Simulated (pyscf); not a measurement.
**Four-centre exchange: F–Au + HF → AuH + F–F**

Gas phase, singlet surface, charge 0. Bonds broken: Au1–F2, F3–H4. Bonds formed: Au1–H4, F2–F3. Single points on ωB97X-D3(BJ)/def2-SVP structures (PySCF, gas phase).

Transition state (Å):

```xyz
4

Au    -0.8669     1.3594    -0.0429
F      1.2125     1.0079    -0.4756
F      1.4785    -0.7159    -0.0761
H     -0.2837    -0.0896     0.2021
```

One imaginary mode, 843i cm⁻¹; descent along it reached the two sides named, in the forms told below.

```json
[
 {"bond": "Au1–F2", "change": "breaks", "reactant side (Å)": "2.004", "saddle": "2.153", "product side": "3.2"},
 {"bond": "F3–H4", "change": "breaks", "reactant side (Å)": "0.953", "saddle": "1.891", "product side": "4.0"},
 {"bond": "Au1–H4", "change": "forms", "reactant side (Å)": "2.526", "saddle": "1.581", "product side": "1.548"},
 {"bond": "F2–F3", "change": "forms", "reactant side (Å)": "2.458", "saddle": "1.789", "product side": "1.385"}
]
```

Electronic energies relative to the separated reactants (kcal/mol):

| level | barrier | reaction energy | reverse barrier |
|---|---|---|---|
| ωB97X-D3(BJ)/def2-TZVP | 135.7 | +99.0 | 36.7 |
| PBE/def2-TZVP | 95.4 | +87.9 | 7.4 |
| r²SCAN/def2-TZVP | 104.4 | +92.3 | 12.2 |
| B3LYP-D3(BJ)/def2-TZVP | 115.0 | +94.2 | 20.8 |
| PBE0-D3(BJ)/def2-TZVP | 121.6 | +94.6 | 27.0 |
| M06-2X/def2-TZVP | 143.7 | +101.5 | 42.2 |
| ωB97M-D3(BJ)/def2-TZVP | 135.2 | +98.8 | 36.4 |
| HF/def2-TZVP | 196.2 | +114.3 | 82.0 |

With ωB97M-D3(BJ)/def2-TZVP energies and thermal terms (ideal gas, 1 atm, RRHO with modes under 100 cm⁻¹ raised to 100, one conformer, R ln 2 for chiral ones without a mode under 150 cm⁻¹), in kcal/mol:

```json
[
 {"T (K)": "298", "ΔH‡": "132.2", "ΔG‡": "140.0", "ΔH": "+96.7", "ΔG": "+96.9"},
 {"T (K)": "600", "ΔH‡": "132.2", "ΔG‡": "147.9", "ΔH": "+96.5", "ΔG": "+97.2"},
 {"T (K)": "900", "ΔH‡": "132.3", "ΔG‡": "155.8", "ΔH": "+96.6", "ΔG": "+97.5"},
 {"T (K)": "1200", "ΔH‡": "132.6", "ΔG‡": "163.6", "ΔH": "+96.7", "ΔG": "+97.7"}
]
```

On the reactant side the descent ends in a bound adduct, 12.0 kcal/mol under the separated species and 147.7 kcal/mol under the saddle at ωB97X-D3(BJ)/def2-TZVP. The products may also form a dative adduct at AuH; it and routes through it were not searched. The same reactants have a lower exit, to F• + Au• + HF (no saddle counted: cutting one bond costs +65.9 kcal/mol at ωB97M-D3(BJ)/def2-TZVP, against +135.2 kcal/mol here). This is the saddle that the search found; another between the same sides may lie lower. One closed-shell reference is unstable to symmetry breaking; treat the single-reference values with care. Elements past Kr carry the def2 core potentials, without spin-orbit coupling.
